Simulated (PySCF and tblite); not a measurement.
Values are calculated unless marked as measured or tabulated.
C₃H₆O, numbered as in [CH3:1][CH2:2][CH:3]=[O:4]. The same 2 conformers on PBE0-D3(BJ)/def2-SVP geometries, with only the basis set of the single-point energies changed (functional PBE0, solvent none (gas phase), D3(BJ) where defined; PySCF).

Torsions listed: C1–C2–C3–O4. Of a mirror pair one member is shown.

```tsv
conformer	shape	symmetry	dipole D
1	0°	Cs	2.71
2	130°	C1 (pair)	2.91
```

Energies (kcal/mol) above conformer 1 and its weight at 298.15 K (thermal terms from GFN2-xTB):

| basis set | E(2) − E(1) | weight of 1 (%) |
| --- | --- | --- |
| def2-TZVP | 1.13 | 80 |
| 6-31G* | 1.37 | 86 |
| def2-SVP | 1.78 | 92 |
| pcseg-1 | 1.75 | 92 |
| 6-311G** | 1.53 | 89 |
| def2-SVPD | ? | ? |
| pcseg-2 | 1.04 | 78 |

Problem. What does def2-SVPD give?

Solution. E(2) − E(1) = 1.23 kcal/mol, weight of conformer 1 83 %.

Problem. How much does the choice of basis set matter?

Solution. The widest range is that of E(2) − E(1), which runs from 1.04 (pcseg-2) to 1.78 kcal/mol (def2-SVP), a spread of 0.74, against RT = 0.59.
